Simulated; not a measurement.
Program: an electronic-structure code.

The input (input.yaml):

```yaml
crystal:
  periodic: [false, false, false]
  atoms:
    - { symbol: C, position_ang: [0.141731, -0.993036, -0.737999] }
    - { symbol: O, position_ang: [0.67375, 0.280975, -0.336082] }
    - { symbol: C, position_ang: [-0.068661, 0.860796, 0.655487] }
    - { symbol: F, position_ang: [-1.30643, 1.262393, 0.185843] }
    - { symbol: Cl, position_ang: [0.832835, 2.308733, 1.230922] }
    - { symbol: H, position_ang: [-0.869238, -0.879535, -1.180775] }
    - { symbol: H, position_ang: [0.841637, -1.390865, -1.493699] }
    - { symbol: H, position_ang: [0.089665, -1.695044, 0.125259] }
    - { symbol: H, position_ang: [-0.246789, 0.199283, 1.533945] }
magnetization:
  spin_polarized: true
  initial_magnetization: 1
basis:
  gaussian: { orbitals: cc-pVDZ }
hamiltonian:
  xc: pbe
  dispersion: d4
neb:
  order_check: false
  images: 6
  f_tol: 0.05
  max_iterations: 8
  initial_path: idpp
  climbing: false
  final_atoms:
    - { symbol: C, position_ang: [0.17614767, -1.08261945, -0.59136095] }
    - { symbol: O, position_ang: [0.80007715, 0.02324102, 0.08380037] }
    - { symbol: C, position_ang: [-0.11375966, 0.9311393, 0.54359666] }
    - { symbol: F, position_ang: [-0.70998155, 1.61714562, -0.49918874] }
    - { symbol: Cl, position_ang: [0.76849525, 2.10692468, 1.58257343] }
    - { symbol: H, position_ang: [-0.54606511, -1.60358853, 0.07781801] }
    - { symbol: H, position_ang: [-0.34973142, -0.74589518, -1.5085672] }
    - { symbol: H, position_ang: [0.99300071, -1.77516744, -0.86059243] }
    - { symbol: H, position_ang: [-0.92968305, 0.48251999, 1.15482185] }
```

Launched with:

```bash
$ dft run input.yaml --threads 2 --pin off --max-ram 3072MiB --backend cpu --events-out ev --progress --plain --runs-dir out
```

Task: What happens when this is run?

Result: The input was rejected before any iteration.

```
Error: a molecule whose nuclei and cores have a total charge of 50 cannot have a net charge of 0 together with 1 unpaired electrons
```

The PBE-D4/cc-pVDZ path search behind this (9 atoms in its input) lasted 0.03 s of wall time on 2 threads of Intel Xeon Platinum 8488C (Sapphire Rapids), with a peak memory of 0.052 GiB. The host was shared, and the program was a development build.
